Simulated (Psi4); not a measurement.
# SiH3S (SMILES [SiH2]S): U-r2SCAN/def2-QZVPD (density fitting, sweep point 6)

Aim: the vertical doublet–quartet gap of SiH3S at U-r2SCAN/def2-QZVPD (density fitting, sweep point 6), from 2 runs. 

The results are computed with Psi4 1.11.

### 1 The molecule

The species is SiH3S (5 atoms), meant as a doublet with charge 0. SMILES: `[SiH2]S`. The shape is that of a PBE0-D4/def2-TZVP optimisation. This is one conformer, not always the lowest.

Bond lengths: Si1–S2 2.132 Å, Si1–H3 1.492 Å, Si1–H4 1.488 Å, S2–H5 1.344 Å. Angles: Si1–S2–H5 94.7°, S2–Si1–H3 111.4°, S2–Si1–H4 105.0°, H3–Si1–H4 110.5°.

### 2 A single-point energy at U-r2SCAN/def2-QZVPD (density fitting, sweep point 6)

h3ssi.py

```python
import psi4

psi4.set_memory('1600 MB')
psi4.set_num_threads(1)
psi4.core.set_output_file('output.dat', False)

m = psi4.geometry("""
0 2
Si    -0.096300    -0.694000    -0.309300
S      0.273100     1.406000    -0.294500
H     -0.094500    -1.256800     1.073000
H     -1.440300    -0.843200    -0.929900
H      1.407800     1.314300     0.419300
symmetry c1
""")

options = {'reference': 'uks', 'puream': True, 'scf_type': 'df', 'dft_radial_points': 99, 'dft_spherical_points': 590, 'maxiter': 150}
psi4.set_options(options)

result, w = psi4.energy('r2scan/def2-QZVPD', molecule=m, return_wfn=True)
print(f'total energy {result:.8f} hartree = {result * 27.211386:.5f} eV')
```

On the command line:

```
python h3ssi.py
```

output.dat:

```text
[...]
  Running in c1 symmetry.
[...]
  Nuclear repulsion =   80.927895414172028
[...]
  Multiplicity = 2
[...]
  Nalpha       = 17
  Nbeta        = 16
[...]
    Number of basis functions: 254
[...]
   @DF-UKS iter   1:  -689.35695488061742   -2.23762e-01   2.19637e-03 DIIS/ADIIS
[...]
   @DF-UKS iter   9:  -689.45166712014986   -6.03889e-08   1.55151e-07 DIIS
[...]
   @S^2 Observed:                7.551030739E-01
[...]
    Orbital Energies [Eh]
    ---------------------
    Alpha Occupied:
       1A    -88.544008     2A    -65.841207     3A     -7.861867
       4A     -5.806398     5A     -5.803855     6A     -5.800157
       7A     -5.223220     8A     -3.567765     9A     -3.564494
      10A     -3.562572    11A     -0.710819    12A     -0.499056
      13A     -0.398479    14A     -0.335165    15A     -0.323355
      16A     -0.273003    17A     -0.194228
    Alpha Virtual:
      18A     -0.023954    19A     -0.017958    20A      0.010202
      21A      0.022762    22A      0.031109    23A      0.043804
      24A      0.048216    25A      0.049117    26A      0.080942
[...]
  @DF-UKS Final Energy:  -689.45166712014986
   => Energetics <=
    Nuclear Repulsion Energy =             80.9278954141720277
    One-Electron Energy =               -1114.1304200682120609
    Two-Electron Energy =                 391.4085258724551295
    DFT Exchange-Correlation Energy =     -47.6576683385650597
    Empirical Dispersion Energy =           0.0000000000000000
    VV10 Nonlocal Energy =                  0.0000000000000000
    Total Energy =                       -689.4516671201498639
[...]
 Multipole Moments:
 ------------------------------------------------------------------------------------
     Multipole            Electronic (a.u.)      Nuclear  (a.u.)        Total (a.u.)
 ------------------------------------------------------------------------------------
 L = 1.  Multiply by 2.5417464519 to convert [e a0] to [Debye]
 Dipole X            :          0.5963620           -0.3823928            0.2139692
 Dipole Y            :          1.6695748           -1.8386631           -0.1690883
 Dipole Z            :         -1.1262137            1.3077779            0.1815642
 Magnitude           :                                                    0.3276266
[...]
```

On the terminal:

```text
total energy -689.45166712 hartree = -18760.93544 eV
```

Run time: 2.7 min. Hardware: 1 thread of Intel Xeon Platinum 8488C (Sapphire Rapids), shared host; peak memory 1.2 GiB.

### 3 The quartet

run.py

```python
import psi4

psi4.set_memory('1600 MB')
psi4.set_num_threads(1)
psi4.set_output_file('output.dat', False)

molecule = psi4.geometry("""
0 4
Si    -0.096300    -0.694000    -0.309300
S      0.273100     1.406000    -0.294500
H     -0.094500    -1.256800     1.073000
H     -1.440300    -0.843200    -0.929900
H      1.407800     1.314300     0.419300
units angstrom
symmetry c1
""")

psi4.set_options({
    'reference': 'uks',
    'puream': True,
    'scf_type': 'df',
    'dft_radial_points': 99,
    'dft_spherical_points': 590,
    'maxiter': 150,
})

energy_value = psi4.energy("r2scan/def2-QZVPD", molecule=molecule)
print(f'r2scan/def2-QZVPD energy: {energy_value:.10f} Eh')
for k, v in sorted(psi4.core.scalar_variables().items()):
    print(f'{k:45s} {v:18.10f}')
```

On the command line:

```
python run.py
```

output.dat:

```text
[...]
  Running in c1 symmetry.
[...]
  Nuclear repulsion =   80.927895414172028
[...]
  Multiplicity = 4
[...]
  Nalpha       = 18
  Nbeta        = 15
[...]
    Number of basis functions: 254
[...]
   @DF-UKS iter   1:  -689.10756591067207    2.56271e-02   2.21619e-03 ADIIS/DIIS
[...]
   @DF-UKS iter  13:  -689.24365921434355   -1.60134e-07   6.08051e-07 DIIS
[...]
   @S^2 Observed:                3.761272743E+00
[...]
    Orbital Energies [Eh]
    ---------------------
    Alpha Occupied:
       1A    -88.627183     2A    -65.872469     3A     -7.940791
       4A     -5.892669     5A     -5.881685     6A     -5.879589
       7A     -5.254409     8A     -3.599912     9A     -3.595708
      10A     -3.593099    11A     -0.788484    12A     -0.533347
      13A     -0.443988    14A     -0.381570    15A     -0.376579
      16A     -0.350300    17A     -0.234290    18A     -0.078711
    Alpha Virtual:
      19A     -0.056907    20A     -0.019222    21A     -0.009032
      22A      0.003151    23A      0.015494    24A      0.024213
      25A      0.028628    26A      0.045480    27A      0.051118
[...]
  @DF-UKS Final Energy:  -689.24365921434355
   => Energetics <=
    Nuclear Repulsion Energy =             80.9278954141720277
    One-Electron Energy =               -1112.3534074590670571
    Two-Electron Energy =                 389.8006057007816025
    DFT Exchange-Correlation Energy =     -47.6187528702302032
    Empirical Dispersion Energy =           0.0000000000000000
    VV10 Nonlocal Energy =                  0.0000000000000000
    Total Energy =                       -689.2436592143435519
[...]
 Multipole Moments:
 ------------------------------------------------------------------------------------
     Multipole            Electronic (a.u.)      Nuclear  (a.u.)        Total (a.u.)
 ------------------------------------------------------------------------------------
 L = 1.  Multiply by 2.5417464519 to convert [e a0] to [Debye]
 Dipole X            :         -0.0662199           -0.3823928           -0.4486127
 Dipole Y            :          1.5345956           -1.8386631           -0.3040675
 Dipole Z            :         -1.5670806            1.3077779           -0.2593027
 Magnitude           :                                                    0.6007897
[...]
```

The script printed:

```text
r2scan/def2-QZVPD energy: -689.2436592143 Eh
CURRENT ENERGY                                   -689.2436592143
CURRENT REFERENCE ENERGY                         -689.2436592143
DD SOLVATION ENERGY                                 0.0000000000
DFT FUNCTIONAL TOTAL ENERGY                      -689.2436592143
DFT TOTAL ENERGY                                 -689.2436592143
DFT VV10 ENERGY                                     0.0000000000
DFT XC ENERGY                                     -47.6187528702
GRID ELECTRONS ALPHA                               18.0000012675
GRID ELECTRONS BETA                                15.0000000286
GRID ELECTRONS TOTAL                               33.0000012961
NUCLEAR REPULSION ENERGY                           80.9278954142
ONE-ELECTRON ENERGY                             -1112.3534074591
PCM POLARIZATION ENERGY                             0.0000000000
PE ENERGY                                           0.0000000000
SCF ITERATION ENERGY                             -689.2436592143
SCF ITERATIONS                                     13.0000000000
SCF TOTAL ENERGY                                 -689.2436592143
TWO-ELECTRON ENERGY                               389.8006057008
XC GRID RADIAL POINTS                              99.0000000000
XC GRID SPHERICAL POINTS                          590.0000000000
XC GRID TOTAL POINTS                           283305.0000000000
```

It took 5 min on 1 thread of Intel Xeon Platinum 8488C (Sapphire Rapids), shared host; peak memory 1.2 GiB.

### 4 Results

At U-r2SCAN/def2-QZVPD (density fitting, sweep point 6):

| quantity | value |
| --- | --- |
| doublet: total energy | -689.45167 Eh |
| doublet: dipole moment | 0.83 D |
| doublet: HOMO energy (highest over α and β) | -5.29 eV |
| doublet: LUMO energy (lowest over α and β) | -3.01 eV |
| doublet: ⟨S²⟩ | 0.755 |
| quartet: total energy | -689.24366 Eh |
| quartet: dipole moment | 1.53 D |
| quartet: HOMO energy (highest over α and β) | -2.14 eV |
| quartet: ⟨S²⟩ | 3.761 |
| vertical energy of the quartet above the doublet | 5.660 eV |

In words: At this shape the quartet lies 5.66 eV (131 kcal/mol) above the doublet.
